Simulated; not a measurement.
Input (BLYP/def2-TZVPD):

Input:
```yaml
crystal:
  periodic: [false, false, false]
  atoms:
    - {symbol: C, position_ang: [-0.00957936, 0.00763515, -1.26573338]}
    - {symbol: C, position_ang: [0.00126974, -0.00101203, 0.16777228]}
    - {symbol: N, position_ang: [0.00988189, -0.00787628, 1.30570700]}
    - {symbol: H, position_ang: [0.00633831, 1.04329069, -1.61633999]}
    - {symbol: H, position_ang: [0.87344293, -0.52304743, -1.63235089]}
    - {symbol: H, position_ang: [-0.91661809, -0.49088277, -1.61860927]}
    - {symbol: H, position_ang: [0.01752135, -0.01396524, 2.31511772]}
basis:
  gaussian:
    orbitals: def2-TZVPD
hamiltonian:
  xc: {name: BLYP}
total_charge: 1
output: {forces: true}
```

Output:

```
Functional definition: BLYP
integrals: 0.04 GiB planned
731 factors; their error is unknown
mean field: 0.42 GiB planned
mean field evaluation 1: about -3605.4322 eV, gradient 8.9e1 eV
mean field evaluation 2: about -3592.5593 eV, gradient 1.1e2 eV
mean field evaluation 4: about -3620.8968 eV, gradient 8.4e0 eV
mean field evaluation 8: about -3621.0572 eV, gradient 1.9e-1 eV
mean field evaluation 16: about -3621.0310 eV, gradient 3.6e-4 eV
mean field -3621.03101634 eV, -133.0704354276 hartree, gradient 6.5e-6 eV, S^2 0.000000; 0 other end points of the search recorded, 0 dependent functions left out
the calculation of the forces begins
reference -3621.03127982 eV, -133.0704451102 hartree; 11, 11 occupied and 136, 136 virtual orbitals, 731 factors
Total energy: -3621.03127982 eV, -133.0704451102 hartree
Atom 0 at    -0.009579     0.007635    -1.265733 Å, force     0.000831    -0.000663     0.110619 eV/Å
Atom 1 at     0.001270    -0.001012     0.167772 Å, force    -0.009161     0.007302    -1.210675 eV/Å
Atom 2 at     0.009882    -0.007876     1.305707 Å, force     0.008622    -0.006872     1.139117 eV/Å
Atom 3 at     0.006338     1.043291    -1.616340 Å, force     0.002912     0.206839    -0.105020 eV/Å
Atom 4 at     0.873443    -0.523047    -1.632351 Å, force     0.175911    -0.105668    -0.108209 eV/Å
Atom 5 at    -0.916618    -0.490883    -1.618609 Å, force    -0.181232    -0.099251    -0.105473 eV/Å
Atom 6 at     0.017521    -0.013965     2.315118 Å, force     0.002117    -0.001687     0.279641 eV/Å
Dipole moment:     0.001508    -0.001202     0.199345 e Å
```
